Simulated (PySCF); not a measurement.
Atoms are numbered as in `[CH:1]#[C:2][CH2:3][CH2:4][CH3:5]`. Hydrogens are named by the atom that carries them.

Level of theory: coordinates at the PBE0-D3(BJ)/def2-TZVP level, GIAO B97-2/pcSseg-2 shieldings, in PySCF (a single conformation, gas phase, one averaged value for each set of equivalent atoms, non-relativistic).

Predict the 2D correlation tables (HSQC, COSY, HMBC).

Answers



HSQC (one-bond C–H):
```
          δH         δC
2.11 (H(C3))  24.8 (C3)
1.62 (H(C4))  28.8 (C4)
1.52 (H(C1))  71.7 (C1)
0.94 (H(C5))  17.2 (C5)
```

COSY cross peaks (H two or three bonds apart, from the bond graph; peaks can be absent where the dihedral angle is near 90°):
```
          δH            δH
2.11 (H(C3))  1.62 (H(C4))
1.62 (H(C4))  0.94 (H(C5))
```

HMBC (two and three bonds, from the bond graph):
```
          δH                                          δC
2.11 (H(C3))  88.8 (C2), 71.7 (C1), 28.8 (C4), 17.2 (C5)
1.62 (H(C4))             88.8 (C2), 24.8 (C3), 17.2 (C5)
1.52 (H(C1))                        88.8 (C2), 24.8 (C3)
0.94 (H(C5))                        28.8 (C4), 24.8 (C3)
```

Chemical shifts δ = σref − σ; ¹H (σ = 31.64 ppm), ¹³C (σ = 185.38 ppm) against TMS, all at this level.

Short H···H contacts in this conformer between protons four or more bonds apart (candidates for NOE cross peaks, intensity ∝ r⁻⁶): H(C3)···H(C5) 2.57 Å.

Shifts are as computed. Against solution values, carbons near 30 ppm lie about +3 ppm off and those near 130 ppm about +7 ppm. Of 1309 compounds with measured shifts, 239 miss one by over three times the rms of a fit or turn the order of signals round; such compounds aren't used in these exercises.

Time and hardware: the B97-2/pcSseg-2 NMR shielding run behind this (13 atoms in its input) took 70 s (wall time) on 2 threads of Intel Xeon at 2.5 GHz, with a peak memory of 1.9 GiB. The host was shared, so the time is rough.
